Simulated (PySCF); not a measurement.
Species: C₂H₃N₃.
Structure used (PBE0-D3(BJ)/def2-SVP), in Å, numbered top down from 1:
```xyz
8
C2H3N3 angstrom
C     -0.888    0.315    0.523
C      0.187    0.700   -0.246
N      0.835   -0.465   -0.470
N      0.219   -1.492    0.109
N     -0.823   -1.027    0.710
H     -1.690    0.917    0.944
H      0.529    1.656   -0.631
H      1.684   -0.627   -0.999
```

The computed photoelectron lines, unassigned: C 1s: 291.46 (area 1), 292.12 (area 1) eV; N 1s: 405.65 (area 1), 406.50 (area 1), 407.76 (area 1) eV.

Computed with delta-SCF UKS SCAN, pcX-2 on the ionised atom, pcseg-1 elsewhere, spin-free X2C in PySCF 2.14.0. Isolated species at its PBE0-D3(BJ)/def2-SVP geometry, gas phase.

(1) Assign the C 1s lines to atoms.

(2) Which nitrogen gives which N 1s line?

Results:

(1) 291.46 eV: C1 (aromatic CH next to a ring nitrogen); 292.12 eV: C2 (aromatic CH next to a ring nitrogen). Lowest listed C 1s: C1, bonded to N (aromatic in the SMILES), C (aromatic in the SMILES) and H. Highest, 0.66 eV above it: C2, bonded to N (aromatic in the SMILES), C (aromatic in the SMILES) and H.

(2) 405.65 eV: N5 (pyridine-type nitrogen); 406.50 eV: N4 (pyridine-type nitrogen); 407.76 eV: N3 (pyrrole-type nitrogen). The listed N 1s values span 2.11 eV, from N5 (bonded to N (aromatic in the SMILES) and C (aromatic in the SMILES)) to N3 (bonded to N (aromatic in the SMILES), C (aromatic in the SMILES) and H).

Bonded neighbours of each site: C1: N (aromatic in the SMILES), C (aromatic in the SMILES) and H; C2: N (aromatic in the SMILES), C (aromatic in the SMILES) and H; N3: N (aromatic in the SMILES), C (aromatic in the SMILES) and H; N4: 2 N (aromatic in the SMILES); N5: N (aromatic in the SMILES) and C (aromatic in the SMILES).

Task: What is the N 1s shift of N4 against N3?

Result: 406.50 − 407.76 = -1.26 eV, or -122 kJ/mol.

Hardware: one thread, Arm Neoverse V2 (aarch64), shared host with 192 logical CPUs at a one-minute load of 36. Cost: 17 s, 0.41 GiB resident at most.
